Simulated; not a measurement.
Consider the isomerisation: `C#CCCN` → `CCC1=NC1`.

Computed with an electronic-structure code on PBE0-D4/def2-TZVP structures; ΔE is electronic, products minus reactants. CBS: MP2 limit from def2 TZ/QZ plus the TZ coupled-cluster correction, frozen cores. Functionals use def2-TZVPP. One conformer a species, not always the lowest.

| species | PBE0-D4 energy (Eh) |
| --- | --- |
| `C#CCCN` | -211.14278 |
| `CCC1=NC1` | -211.15090 |

Problem. Work out ΔE.

Solution. ΔE = (-211.15090) − (-211.14278) = -0.00812 Eh = -0.22 eV. CCSD(T)/CBS gives +0.01 eV.

Largest T1 diagnostic among the species: 0.011.

In def2-TZVPP, CCSD(T) changes the Hartree–Fock value by −0.16 eV (the triples alone add −0.04 eV) and MP2 changes it by −0.16 eV. From PBE to PBE0 (25 % exact exchange), in def2-TZVPP and without D4, ΔE moves by +0.03 eV.

Wall times of runs on species here: CCSD(T)/def2-TZVPP single point (2 runs), 48 s to 3.6 min each. They ran on 4 threads of Arm Neoverse N1 or Intel Xeon 6975P-C. Shared hosts; development build.
